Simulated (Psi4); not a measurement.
# MP2/6-31G(d) (spherical functions) run of C3H6O2 (methyl acetate)

Aim: the energy change on altering one bond length of C3H6O2 (methyl acetate) at MP2/6-31G* (spherical functions), from 2 runs. 

The results are computed with Psi4 1.11.

1 further run of the same task is left out (set aside as unsound or not needed).

### 1 The molecule

The species is C3H6O2 (11 atoms), meant as a singlet with charge 0. As SMILES, `COC(C)=O`. The shape is that of a PBE0-D4/def2-TZVP optimisation. This is one conformer, not always the lowest.

Bond lengths: C1–O2 1.423 Å, O2–C3 1.341 Å, C3–C4 1.498 Å, C3–O5 1.201 Å, C1–H6 1.091 Å, C1–H7 1.091 Å, C1–H8 1.088 Å, C4–H9 1.092 Å, C4–H10 1.087 Å, C4–H11 1.092 Å. Some angles: C1–O2–C3 115.2°, O2–C3–C4 111.1°, O2–C3–O5 123.3°, C4–C3–O5 125.6°, O2–C1–H6 110.7°, O2–C1–H7 110.7°, O2–C1–H8 105.9°, C3–C4–H9 109.9°, C3–C4–H10 109.5°, C3–C4–H11 109.9°.

### 2 The energy at MP2/6-31G(d) (spherical functions)

Input file calc.inp:

```
memory 1.6 GB

molecule molecule1 {
  0 1
  C     -1.440600     0.996700     0.557900
  O     -0.644700    -0.165700     0.353700
  C      0.525400     0.044800    -0.267200
  C      1.284800    -1.235300    -0.432100
  O      0.892500     1.128500    -0.632400
  H     -0.908700     1.724200     1.172600
  H     -1.693000     1.462600    -0.395700
  H     -2.340700     0.656000     1.064800
  H      1.477000    -1.681300     0.545500
  H      2.223600    -1.037600    -0.942800
  H      0.689800    -1.949800    -1.003900
  units angstrom
  symmetry c1
}

set {
  basis 6-31G*
  puream true
  e_convergence 1e-09
  d_convergence 1e-08
  scf_type pk
  num_frozen_docc 5
  mp2_type conv
}

energy_value, wavefunction = energy("mp2", return_wfn=True)
```

Started as:

```sh
psi4 calc.inp calc.out -n 1
```

calc.out:

```text
[...]
  Running in c1 symmetry.
[...]
  Nuclear repulsion =  182.525134968846999
[...]
  Multiplicity = 1
[...]
  Nalpha       = 20
  Nbeta        = 20
[...]
    Number of basis functions: 82
[...]
   @RHF iter   1:  -266.69785087265541   -8.33622e-01   6.45840e-03 DIIS/ADIIS
[...]
   @RHF iter  13:  -266.83432011122528   -1.25056e-12   4.00272e-09 DIIS
[...]
    Orbital Energies [Eh]
    ---------------------
    Doubly Occupied:
       1A    -20.604325     2A    -20.547615     3A    -11.379886
       4A    -11.281296     5A    -11.235218     6A     -1.463672
       7A     -1.358839     8A     -1.035535     9A     -0.947650
      10A     -0.776359    11A     -0.693705    12A     -0.676545
      13A     -0.674767    14A     -0.592690    15A     -0.589838
      16A     -0.558382    17A     -0.525287    18A     -0.519938
      19A     -0.457455    20A     -0.444193
[...]
  @RHF Final Energy:  -266.83432011122528
   => Energetics <=
    Nuclear Repulsion Energy =            182.5251349688469986
    One-Electron Energy =                -725.9925229359279228
    Two-Electron Energy =                 276.6330678558555860
    Total Energy =                       -266.8343201112252814
[...]
 Multipole Moments:
 ------------------------------------------------------------------------------------
     Multipole            Electronic (a.u.)      Nuclear  (a.u.)        Total (a.u.)
 ------------------------------------------------------------------------------------
 L = 1.  Multiply by 2.5417464519 to convert [e a0] to [Debye]
 Dipole X            :          0.7074423           -1.1131248           -0.4056825
 Dipole Y            :          1.1238320           -1.7012792           -0.5774472
 Dipole Z            :         -0.5454798            0.8462131            0.3007333
 Magnitude           :                                                    0.7671141
[...]
	SCS-MP2 Total Energy (a.u.)        :  -267.54404014073003
	SOS-MP2 Total Energy (a.u.)        :  -267.53499361556186
	SCSN-MP2 Total Energy (a.u.)       :  -267.16666700279785
[...]
	SOS-PI-MP2 Total Energy (a.u.)     :  -267.58889157743386
[...]
	MP2 Total Energy (a.u.)            :  -267.56213319106649
[...]
```

Run time: 4.2 s. Hardware: 1 thread of Intel Xeon Platinum 8488C (Sapphire Rapids), shared host; peak memory 0.38 GiB.

### 3 The distorted shape at the same level

Input file c3h6o2.xyz:

```xyz
11
C3H6O2
C     -1.866123     0.414695     0.066136
O     -1.070223    -0.747705    -0.138064
C      0.099877    -0.537205    -0.758964
C      0.859277    -1.817305    -0.923864
O      0.466977     0.546495    -1.124164
H     -0.908700     1.724200     1.172600
H     -2.118523     0.880595    -0.887464
H     -2.766223     0.073995     0.573036
H      1.051477    -2.263305     0.053736
H      1.798077    -1.619605    -1.434564
H      0.264277    -2.531805    -1.495664
```

Input file c3h6o2.py:

```python
import psi4

psi4.set_memory(1600000000)
psi4.set_num_threads(1)
psi4.core.set_output_file('output.dat', False)

with open('c3h6o2.xyz') as f:
    atoms = ''.join(f.readlines()[2:])
geom = psi4.geometry('0 1\n' + atoms + 'symmetry c1')

psi4.set_options({
    'puream': True,
    'e_convergence': 1e-09,
    'd_convergence': 1e-08,
    'scf_type': 'pk',
    'num_frozen_docc': 5,
    'mp2_type': 'conv',
})

result = psi4.energy('mp2/6-31G*', molecule=geom)
print(f'total energy {result:.8f} hartree = {result * 27.211386:.5f} eV')
```

Started as:

```sh
python c3h6o2.py
```

output.dat:

```text
[...]
  Running in c1 symmetry.
[...]
  Nuclear repulsion =  180.049590102337106
[...]
  Multiplicity = 1
[...]
  Nalpha       = 20
  Nbeta        = 20
[...]
    Number of basis functions: 82
[...]
   @RHF iter   1:  -266.54078274764879   -1.02926e+00   6.43858e-03 DIIS/ADIIS
[...]
   @RHF iter  13:  -266.68605859672397   -6.76437e-12   9.32105e-09 DIIS
[...]
    Orbital Energies [Eh]
    ---------------------
    Doubly Occupied:
       1A    -20.629979     2A    -20.554888     3A    -11.387538
       4A    -11.355504     5A    -11.240887     6A     -1.478364
       7A     -1.368987     8A     -1.040893     9A     -0.942789
      10A     -0.776857    11A     -0.703470    12A     -0.685838
      13A     -0.667755    14A     -0.602300    15A     -0.579211
      16A     -0.567328    17A     -0.539259    18A     -0.484241
      19A     -0.451441    20A     -0.372943
[...]
  @RHF Final Energy:  -266.68605859672397
   => Energetics <=
    Nuclear Repulsion Energy =            180.0495901023371061
    One-Electron Energy =                -720.6103536665955289
    Two-Electron Energy =                 273.8747049675344556
    Total Energy =                       -266.6860585967239672
[...]
 Multipole Moments:
 ------------------------------------------------------------------------------------
     Multipole            Electronic (a.u.)      Nuclear  (a.u.)        Total (a.u.)
 ------------------------------------------------------------------------------------
 L = 1.  Multiply by 2.5417464519 to convert [e a0] to [Debye]
 Dipole X            :          0.2330257           -0.7468470           -0.5138213
 Dipole Y            :          0.2632151           -1.2003062           -0.9370912
 Dipole Z            :         -1.2989131            1.2695093           -0.0294038
 Magnitude           :                                                    1.0691196
[...]
	SCS-MP2 Total Energy (a.u.)        :  -267.41697357998794
	SOS-MP2 Total Energy (a.u.)        :  -267.35339727871826
	SCSN-MP2 Total Energy (a.u.)       :  -267.02174146742760
[...]
	SOS-PI-MP2 Total Energy (a.u.)     :  -267.46462039238395
[...]
	MP2 Total Energy (a.u.)            :  -267.43290306886144
[...]
```

The script printed:

```text
total energy -267.43290307 hartree = -7277.21995 eV
```

Wall time 4.2 s (1 thread of Intel Xeon Platinum 8488C (Sapphire Rapids), shared host); peak memory 0.38 GiB.

### 4 What came out

At MP2/6-31G* (spherical functions), 5 core orbitals frozen:

```
                                                         quantity          value
                                        first shape: total energy  -267.56213 Eh
                 first shape: HOMO energy (Hartree–Fock orbitals)      -12.09 eV
                 first shape: LUMO energy (Hartree–Fock orbitals)        5.17 eV
               first shape: HOMO–LUMO gap (Hartree–Fock orbitals)       17.25 eV
         first shape: correlation energy (5 core orbitals frozen)     -727.8 mEh
                                    distorted shape: total energy  -267.43290 Eh
             distorted shape: HOMO energy (Hartree–Fock orbitals)      -10.15 eV
             distorted shape: LUMO energy (Hartree–Fock orbitals)        2.31 eV
           distorted shape: HOMO–LUMO gap (Hartree–Fock orbitals)       12.45 eV
     distorted shape: correlation energy (5 core orbitals frozen)     -746.8 mEh
energy change with the C1–H6 bond stretched from 1.091 to 1.964 Å       3.517 eV
```

With the C1–H6 bond stretched from 1.091 to 1.964 Å the energy rises by 3.52 eV (81 kcal/mol). The first shape isn't relaxed at this level, so the change isn't measured from a minimum. A restricted reference can't describe the breaking bond well at this length.
